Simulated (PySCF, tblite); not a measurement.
# C4H10S: protonation

What do calculations give for the protonation of C4H10S (`CC(C)(C)S`)?

Programs: tblite 0.8.0 and PySCF 2.14.0, with routines of our own; each step states its level. All values are computed. Atoms count from 0.

## 1. The starting structure

15 atoms, charge 0, multiplicity 1; geometry from: start built from the parent or by distance geometry.

## 2. Geometry optimisation with GFN2-xTB

What the job is given:

```
{"job": {"kind": "relax", "xc": "GFN2-xTB", "basis": "xTB"}, "charge": 0, "multiplicity": 1}
C      0.153000     1.108500    -0.714100
C      0.121900    -0.070300     0.187400
C      0.316900    -1.307500    -0.635200
C     -1.214800    -0.021000     0.904300
S      1.395200    -0.046900     1.497400
H     -0.442200     0.833800    -1.641800
H     -0.414700     1.990800    -0.289000
H      1.159100     1.418100    -1.024000
H      0.728300    -2.174700    -0.113100
H     -0.707200    -1.524600    -1.067900
H      0.975600    -1.030500    -1.484100
H     -1.307000    -0.904200     1.597600
H     -1.268300     0.950000     1.472000
H     -1.970300    -0.033500     0.111000
H      2.465700     0.827900     1.155600
```

Command:

```console
$ OMP_NUM_THREADS=1 python redox_run.py task.json out
```

This one command runs all jobs of the session in turn.

Output:

```text
step      E/eV     max force
  0    -459.55433    2.475
  1    -459.79795    1.099
  2    -459.88585    0.611
  3    -459.92226    0.538
  4    -459.96571    0.534
  5    -459.98631    0.447
  6    -460.01063    0.462
  7    -460.03586    0.542
  8    -460.05878    0.479
  9    -460.07373    0.302
 10    -460.08398    0.286
 11    -460.09533    0.359
 12    -460.11011    0.405
 13    -460.12251    0.321
 14    -460.12993    0.214
 15    -460.13545    0.202
 16    -460.14015    0.210
 17    -460.14425    0.170
 18    -460.14767    0.122
 19    -460.15056    0.133
 20    -460.15369    0.183
 21    -460.15776    0.229
 22    -460.16266    0.193
 23    -460.16760    0.172
 24    -460.17221    0.173
 25    -460.17663    0.191
 26    -460.18080    0.173
 27    -460.18502    0.146
 28    -460.19003    0.232
 29    -460.19621    0.259
 30    -460.20259    0.224
 31    -460.20669    0.148
 32    -460.20856    0.142
 33    -460.21037    0.145
 34    -460.21261    0.234
 35    -460.21415    0.243
 36    -460.21654    0.144
 37    -460.21868    0.103
 38    -460.22047    0.137
 39    -460.22325    0.183
 40    -460.22553    0.144
 41    -460.22689    0.083
 42    -460.22745    0.078
 43    -460.22794    0.069
 44    -460.22852    0.067
 45    -460.22898    0.051
 46    -460.22928    0.036
 47    -460.22951    0.047
 48    -460.22972    0.046
 49    -460.22995    0.038
 50    -460.23023    0.043
 51    -460.23061    0.076
 52    -460.23107    0.096
 53    -460.23153    0.075
 54    -460.23183    0.032
 55    -460.23203    0.032
 56    -460.23222    0.048
 57    -460.23246    0.057
 58    -460.23273    0.045
 59    -460.23301    0.040
 60    -460.23329    0.050
 61    -460.23356    0.058
 62    -460.23379    0.041
 63    -460.23395    0.028
 64    -460.23407    0.027
 65    -460.23418    0.034
 66    -460.23428    0.032
 67    -460.23436    0.023
 68    -460.23444    0.036
 69    -460.23453    0.030
 70    -460.23463    0.031
 71    -460.23471    0.020
 72    -460.23475    0.014
 73    -460.23478    0.012
 74    -460.23480    0.012
 75    -460.23482    0.011
 76    -460.23483    0.007
```

The steps of the relaxation: (not every step is listed)

```
step  energy from step 0 (eV)  largest force (eV/Å)
   0                   0.0000                2.4753
   1                  -0.2436                1.0991
   2                  -0.3315                0.6114
   3                  -0.3679                0.5376
   4                  -0.4114                0.5342
   5                  -0.4320                0.4474
   6                  -0.4563                0.4625
   7                  -0.4815                0.5416
   8                  -0.5045                0.4793
  14                  -0.5756                0.2137
  20                  -0.5994                0.1828
  26                  -0.6265                0.1725
  32                  -0.6542                0.1416
  38                  -0.6661                0.1371
  44                  -0.6742                0.0667
  50                  -0.6759                0.0432
  56                  -0.6779                0.0485
  62                  -0.6795                0.0415
  68                  -0.6801                0.0356
  71                  -0.6804                0.0195
  72                  -0.6804                0.0145
  73                  -0.6805                0.0124
  74                  -0.6805                0.0123
  75                  -0.6805                0.0110
  76                  -0.6805                0.0068
```

Close pairs (by a distance rule), those that changed most:

```
  bond  before (Å)  after (Å)  change (Å)
S4–H14       1.424      1.331      -0.093
 C0–H5       1.136      1.089      -0.047
 C0–H6       1.132      1.088      -0.044
 C2–H9       1.133      1.089      -0.044
C3–H11       1.127      1.088      -0.039
 C0–C1       1.484      1.523      +0.038
C3–H12       1.126      1.088      -0.038
 C1–S4       1.827      1.858      +0.031
```

The next job starts from the end point, and lists it.

## 3. Infrared spectrum with GFN2-xTB

What the job is given:

```
{"job": {"kind": "ir", "xc": "GFN2-xTB", "basis": "xTB"}, "charge": 0, "multiplicity": 1}
C      0.099061     1.237448    -0.733262
C      0.077539     0.019280     0.180277
C      0.387158    -1.256515    -0.591229
C     -1.256211    -0.094739     0.907352
S      1.362470     0.243899     1.503770
H     -0.690583     1.155538    -1.478521
H     -0.059680     2.147089    -0.158442
H      1.052882     1.319203    -1.251749
H      0.411144    -2.111495     0.080597
H     -0.379700    -1.428559    -1.344774
H      1.350618    -1.184822    -1.092753
H     -1.243704    -0.940512     1.591314
H     -1.455018     0.807750     1.481199
H     -2.061941    -0.237970     0.190172
H      2.397138     0.340385     0.672226
```

Output:

```text
mode    cm-1     km/mol
  1     159.2     22.70
  2     201.8     15.70
  3     235.3      1.59
  4     239.2      0.16
  5     269.2      1.55
  6     282.6      1.12
  7     357.5      0.16
  8     392.5      0.61
  9     393.2      1.04
 10     601.2      0.40
 11     817.7      8.80
 12     852.6      0.33
 13     960.3      0.36
 14     965.1      0.28
 15     968.4      0.00
 16    1033.6      0.02
 17    1038.6      1.74
 18    1177.3     67.29
 19    1240.4     18.39
 20    1249.2      6.36
 21    1405.1     11.14
 22    1405.5      9.99
 23    1425.4      2.70
 24    1478.4      0.02
 25    1488.2      0.14
 26    1488.5      0.10
 27    1494.4      4.69
 28    1494.9      6.60
 29    1506.3      3.92
 30    2437.6    133.88
 31    3014.4      0.95
 32    3017.2     27.52
 33    3021.8      0.87
 34    3026.3     84.24
 35    3027.6     44.68
 36    3033.9      7.35
 37    3039.2      1.77
 38    3040.5     27.47
 39    3041.1     37.81
ZPE 336.877  H(298)-E 359.052  G(298)-E 256.754 kJ/mol  S 343.11 J/(mol K)
```

The strongest bands and the atoms that carry them (share of the mass-weighted mode):

```
cm⁻¹  km/mol                        atoms
 159    22.7                     H14 54 %
1177    67.3            C1 34 %, H13 11 %
2438   133.9                     H14 97 %
3017    27.5   H9 42 %, H5 21 %, H13 17 %
3026    84.2                     H13 72 %
3028    44.7            H10 50 %, H7 29 %
3040    27.5  H6 38 %, H12 37 %, H11 16 %
3041    37.8            H8 64 %, H11 15 %
```

## 4. Geometry optimisation at PBE0-D3(BJ)/def2-SVP

Settings changed since step 3:

```diff
@@ -1,2 +1,2 @@
-{"job": {"kind": "ir", "xc": "GFN2-xTB", "basis": "xTB"}, "charge": 0, "multiplicity": 1}
+{"job": {"xc": "PBE0", "basis": "def2-SVP", "d3": "d3bj", "grid": 1, "kind": "geom"}, "charge": 0, "multiplicity": 1}
 C      0.099061     1.237448    -0.733262
```

Output:

```text
step   0  E = -556.08003170  max force = 0.010757
step   1  E = -556.08141406  max force = 0.002840
step   2  E = -556.08144785  max force = 0.000165
step   3  E = -556.08145023  max force = 0.000074
optimisation converged
```

It took 15 s on 1 thread of Intel Xeon 6975P-C, shared host; peak memory 0.52 GiB.

Relaxation path:

```
step  energy from step 0 (eV)  largest force component (eV/Å)
   0                   0.0000                          0.5531
   1                  -0.0376                          0.1460
   2                  -0.0385                          0.0085
   3                  -0.0386                          0.0038
```

Close pairs (by a distance rule), those that changed most:

```
  bond  before (Å)  after (Å)  change (Å)
S4–H14       1.331      1.351      +0.020
 C2–H9       1.089      1.103      +0.014
 C0–H5       1.089      1.103      +0.014
C3–H13       1.088      1.102      +0.013
C3–H11       1.088      1.101      +0.013
C3–H12       1.088      1.101      +0.013
C2–H10       1.089      1.101      +0.012
 C0–H7       1.089      1.101      +0.012
```

The end geometry stands in the next job.

```
                         at the end point                value
  point group (found at 0.08 Å tolerance)                   Cs
rotational constants (GHz, main isotopes)  4.490, 3.001, 2.975
                        dipole moment (D)                 1.61
```

## 5. Harmonic vibrations (C4H10S): PBE0-D3(BJ)/def2-SVP

What the job is given:

```
{"job": {"xc": "PBE0", "basis": "def2-SVP", "d3": "d3bj", "grid": 2, "kind": "hessian"}, "charge": 0, "multiplicity": 1}
C      0.100997     1.238452    -0.732657
C      0.094562     0.020129     0.184449
C      0.362074    -1.257151    -0.604284
C     -1.233457    -0.081317     0.931701
S      1.373269     0.220963     1.504181
H     -0.689886     1.145176    -1.496168
H     -0.072170     2.162530    -0.162542
H      1.063705     1.337097    -1.257756
H      0.378480    -2.134036     0.058916
H     -0.423211    -1.408409    -1.364283
H      1.329860    -1.207458    -1.126874
H     -1.239892    -0.941901     1.617849
H     -1.432357     0.829131     1.517097
H     -2.056528    -0.212320     0.211358
H      2.435717     0.304364     0.673721
```

Output:

```text
coarse grid: 12168 points
cycle   1  E = -555.9844927659  dE =  1.902e-01  |g| = 3.532e-01  |ddm| = 3.622e+00
cycle   2  E = -555.9859419156  dE = -1.449e-03  |g| = 3.648e-01  |ddm| = 8.269e-01
cycle   3  E = -556.0214813734  dE = -3.554e-02  |g| = 2.362e-02  |ddm| = 3.938e-01
cycle   4  E = -556.0215453334  dE = -6.396e-05  |g| = 1.927e-02  |ddm| = 6.394e-02
cycle   5  E = -556.0216453745  dE = -1.000e-04  |g| = 3.728e-03  |ddm| = 2.647e-02
cycle   6  E = -556.0216486965  dE = -3.322e-06  |g| = 6.750e-04  |ddm| = 4.664e-03
final grid: 110304 points
cycle   7  E = -556.0814555106  dE = -2.667e-05  |g| = 8.307e-03  |ddm| = 3.021e-02
cycle   8  E = -556.0814442674  dE =  1.124e-05  |g| = 1.049e-02  |ddm| = 2.008e-02
cycle   9  E = -556.0814738097  dE = -2.954e-05  |g| = 1.069e-03  |ddm| = 1.220e-02
cycle  10  E = -556.0814740956  dE = -2.859e-07  |g| = 1.688e-04  |ddm| = 1.265e-03
cycle  11  E = -556.0814741023  dE = -6.705e-09  |g| = 2.533e-05  |ddm| = 1.989e-04
cycle  12  E = -556.0814741025  dE = -1.729e-10  |g| = 6.087e-06  |ddm| = 4.665e-05
cycle  13  E = -556.0814741025  dE = -1.296e-11  |g| = 1.487e-06  |ddm| = 1.020e-05
converged SCF energy = -556.0814741025

mode    cm-1
  1     209.5
  2     258.6
  3     285.1
  4     286.1
  5     299.7
  6     304.3
  7     369.4
  8     396.8
  9     403.0
 10     606.5
 11     846.0
 12     881.0
 13     941.0
 14     949.7
 15     955.5
 16    1039.9
 17    1049.6
 18    1193.3
 19    1253.3
 20    1265.4
 21    1380.9
 22    1381.2
 23    1404.3
 24    1441.9
 25    1450.5
 26    1455.1
 27    1469.0
 28    1470.7
 29    1485.1
 30    2708.1
 31    3042.8
 32    3046.2
 33    3053.5
 34    3134.3
 35    3138.2
 36    3149.6
 37    3157.2
 38    3161.9
 39    3163.1
ZPE 343.852  H(298)-E 364.981  G(298)-E 265.183 kJ/mol  S 334.72 J/(mol K)
```

Run time: 3.7 min. Hardware: 1 thread of Intel Xeon 6975P-C, shared host; peak memory 1.8 GiB.

Zero-point energy 343.85 kJ/mol (xTB gave 336.88).

## 6. Single point (C₄H₁₀S): wB97X-D3(BJ)/def2-TZVP

Geometry: PBE0-D3(BJ)/def2-SVP.

Settings changed since step 5:

```diff
@@ -1,2 +1,2 @@
-{"job": {"xc": "PBE0", "basis": "def2-SVP", "d3": "d3bj", "grid": 2, "kind": "hessian"}, "charge": 0, "multiplicity": 1}
+{"job": {"kind": "sp", "xc": "wB97X", "basis": "def2-TZVP", "d3": "d3bj", "grid": 2}, "charge": 0, "multiplicity": 1}
 C      0.100997     1.238452    -0.732657
```

Output:

```text
coarse grid: 12168 points
cycle   1  E = -556.8071335359  dE =  4.334e-01  |g| = 3.073e-01  |ddm| = 2.577e+00
cycle   2  E = -556.8291241012  dE = -2.199e-02  |g| = 2.098e-01  |ddm| = 4.834e-01
cycle   3  E = -556.8383992459  dE = -9.275e-03  |g| = 3.986e-02  |ddm| = 1.686e-01
cycle   4  E = -556.8388474442  dE = -4.482e-04  |g| = 1.725e-02  |ddm| = 4.786e-02
cycle   5  E = -556.8389353512  dE = -8.791e-05  |g| = 4.148e-03  |ddm| = 1.979e-02
cycle   6  E = -556.8389422749  dE = -6.924e-06  |g| = 1.072e-03  |ddm| = 6.166e-03
final grid: 110304 points
cycle   7  E = -556.8294892571  dE = -4.933e-05  |g| = 3.571e-03  |ddm| = 3.874e-02
cycle   8  E = -556.8294907914  dE = -1.534e-06  |g| = 2.793e-03  |ddm| = 6.450e-03
cycle   9  E = -556.8294925465  dE = -1.755e-06  |g| = 3.325e-04  |ddm| = 2.162e-03
cycle  10  E = -556.8294925824  dE = -3.598e-08  |g| = 1.929e-04  |ddm| = 8.027e-04
cycle  11  E = -556.8294925921  dE = -9.707e-09  |g| = 2.799e-05  |ddm| = 2.110e-04
converged SCF energy = -556.8294925921
```

It took 11 s on 1 thread of Intel Xeon 6975P-C, shared host; peak memory 0.74 GiB.

## 7. Optimising the geometry with GFN2-xTB

This step treats C4H11S+, `CC(C)(C)[SH2+]`.

What the job is given:

```
{"job": {"kind": "relax", "xc": "GFN2-xTB", "basis": "xTB"}, "charge": 1, "multiplicity": 1}
C      0.117200     1.232300    -0.737900
C      0.083800     0.028800     0.161400
C      0.379500    -1.264800    -0.601100
C     -1.236000    -0.066700     0.911100
S      1.370000     0.217100     1.515500
H     -0.700900     1.143500    -1.504900
H     -0.071700     2.168400    -0.173500
H      1.075200     1.346100    -1.252700
H      0.387500    -2.140900     0.057700
H     -0.432600    -1.411100    -1.359000
H      1.322900    -1.211400    -1.133700
H     -1.248300    -0.948600     1.617700
H     -1.443500     0.831500     1.533700
H     -2.049100    -0.214200     0.202500
H      2.428200     0.321300     0.674200
H      1.695600     0.318500     2.862100
```

Output:

```text
step      E/eV     max force
  0    -460.03706    3.041
  1    -460.26454    1.937
  2    -460.41296    0.980
  3    -460.46661    0.954
  4    -460.58589    0.993
  5    -460.73932    1.762
  6    -460.87337    2.155
  7    -461.09928    1.486
  8    -461.24857    0.770
  9    -461.27381    0.552
 10    -461.30638    0.349
 11    -461.31787    0.310
 12    -461.33027    0.246
 13    -461.34104    0.255
 14    -461.35178    0.221
 15    -461.35962    0.284
 16    -461.36771    0.345
 17    -461.38006    0.395
 18    -461.40249    0.498
 19    -461.43960    0.562
 20    -461.47389    0.529
 21    -461.52602    0.460
 22    -461.55259    0.537
 23    -461.58255    0.741
 24    -461.61319    0.835
 25    -461.64324    0.389
 26    -461.65894    0.306
 27    -461.67519    0.461
 28    -461.69915    0.544
 29    -461.71944    0.449
 30    -461.72970    0.226
 31    -461.73418    0.159
 32    -461.73910    0.193
 33    -461.74524    0.225
 34    -461.75000    0.161
 35    -461.75328    0.121
 36    -461.75595    0.118
 37    -461.75823    0.117
 38    -461.75991    0.098
 39    -461.76100    0.074
 40    -461.76207    0.070
 41    -461.76332    0.098
 42    -461.76430    0.077
 43    -461.76478    0.040
 44    -461.76504    0.037
 45    -461.76534    0.047
 46    -461.76575    0.061
 47    -461.76615    0.048
 48    -461.76650    0.040
 49    -461.76687    0.052
 50    -461.76737    0.065
 51    -461.76790    0.066
 52    -461.76821    0.032
 53    -461.76833    0.023
 54    -461.76842    0.025
 55    -461.76861    0.052
 56    -461.76895    0.079
 57    -461.76949    0.088
 58    -461.77007    0.062
 59    -461.77053    0.061
 60    -461.77094    0.055
 61    -461.77149    0.079
 62    -461.77211    0.087
 63    -461.77256    0.054
 64    -461.77278    0.040
 65    -461.77292    0.033
 66    -461.77308    0.030
 67    -461.77323    0.024
 68    -461.77333    0.022
 69    -461.77341    0.028
 70    -461.77350    0.029
 71    -461.77372    0.034
 72    -461.77390    0.034
 73    -461.77406    0.023
 74    -461.77415    0.020
 75    -461.77421    0.019
 76    -461.77425    0.014
 77    -461.77429    0.013
 78    -461.77433    0.016
 79    -461.77439    0.025
 80    -461.77450    0.030
 81    -461.77465    0.029
 82    -461.77480    0.028
 83    -461.77494    0.027
 84    -461.77509    0.033
 85    -461.77528    0.039
 86    -461.77547    0.028
 87    -461.77557    0.019
 88    -461.77560    0.015
 89    -461.77562    0.015
 90    -461.77564    0.010
```

The steps of the relaxation: (not every step is listed)

```
step  energy from step 0 (eV)  largest force (eV/Å)
   0                   0.0000                3.0413
   1                  -0.2275                1.9366
   2                  -0.3759                0.9802
   3                  -0.4296                0.9541
   4                  -0.5488                0.9927
   5                  -0.7023                1.7622
   6                  -0.8363                2.1549
   7                  -1.0622                1.4856
   8                  -1.2115                0.7697
  15                  -1.3226                0.2836
  22                  -1.5155                0.5372
  29                  -1.6824                0.4492
  36                  -1.7189                0.1181
  43                  -1.7277                0.0396
  50                  -1.7303                0.0653
  57                  -1.7324                0.0879
  64                  -1.7357                0.0401
  71                  -1.7367                0.0338
  78                  -1.7373                0.0157
  85                  -1.7382                0.0385
  86                  -1.7384                0.0277
  87                  -1.7385                0.0193
  88                  -1.7385                0.0149
  89                  -1.7386                0.0154
  90                  -1.7386                0.0099
```

Distances of close pairs at the start and the end, largest changes first:

```
  bond  before (Å)  after (Å)  change (Å)
 C1–S4       1.877      1.943      +0.066
C3–H11       1.130      1.088      -0.042
S4–H15       1.389      1.349      -0.040
 C0–H5       1.125      1.089      -0.036
 C2–H9       1.120      1.088      -0.032
C3–H12       1.112      1.088      -0.025
 C0–H6       1.109      1.088      -0.021
 C1–C2       1.530      1.513      -0.017
```

The end geometry stands in the next job.

## 8. Vibrational analysis with GFN2-xTB

What the job is given:

```
{"job": {"kind": "ir", "xc": "GFN2-xTB", "basis": "xTB"}, "charge": 1, "multiplicity": 1}
C      0.209829     1.226143    -0.571712
C      0.066629    -0.066646     0.197152
C      0.329371    -1.292722    -0.649576
C     -1.227765    -0.157554     0.975734
S      1.461745    -0.101137     1.549265
H     -0.574854     1.262199    -1.326217
H      0.085143     2.101347     0.062524
H      1.161644     1.291345    -1.094861
H      0.287457    -2.204758    -0.058985
H     -0.440920    -1.360885    -1.415197
H      1.290779    -1.240291    -1.155386
H     -1.255039    -1.041058     1.609517
H     -1.397909     0.724283     1.589300
H     -2.054974    -0.233657     0.272357
H      2.473437     0.301655     0.753546
H      1.263313     1.141512     2.035482
```

Output:

```text
mode    cm-1     km/mol
  1     118.4     34.41
  2     196.7      5.90
  3     236.0      1.36
  4     247.2      0.01
  5     257.9      0.01
  6     272.9      2.29
  7     322.0      3.98
  8     381.7      1.18
  9     383.1      0.01
 10     473.1     39.51
 11     683.5      1.74
 12     702.8     23.25
 13     824.4     22.43
 14     946.1      0.11
 15     949.9      0.08
 16     971.1      0.00
 17    1027.3      0.42
 18    1029.9      0.12
 19    1093.8      1.61
 20    1117.1    171.39
 21    1253.0     10.64
 22    1255.9     15.49
 23    1409.2     46.19
 24    1409.8     49.86
 25    1428.7     10.87
 26    1456.3      0.20
 27    1456.9      0.09
 28    1458.6      0.50
 29    1476.2     21.04
 30    1478.3     27.43
 31    1479.6     13.26
 32    2313.9     32.76
 33    2324.8     44.44
 34    3033.2      2.92
 35    3039.5      2.86
 36    3041.5      3.32
 37    3043.5      5.78
 38    3047.2      1.60
 39    3049.0      9.18
 40    3051.6      7.77
 41    3054.2      2.99
 42    3057.4      5.00
ZPE 358.002  H(298)-E 381.349  G(298)-E 276.822 kJ/mol  S 350.59 J/(mol K)
```

Which atoms move in the most intense modes:

```
cm⁻¹  km/mol                                atoms
 118    34.4                   H14 40 %, H15 40 %
 473    39.5                              C1 52 %
1117   171.4  C1 22 %, H9 12 %, H13 12 %, H5 10 %
1409    46.2  H9 19 %, H8 17 %, H10 15 %, C2 11 %
1410    49.9   H5 18 %, H7 15 %, H6 15 %, C0 11 %
1478    27.4            H5 38 %, H7 18 %, H6 17 %
2314    32.8                   H15 60 %, H14 38 %
2325    44.4                   H14 59 %, H15 37 %
```

(Continued in part 2 of 2.)
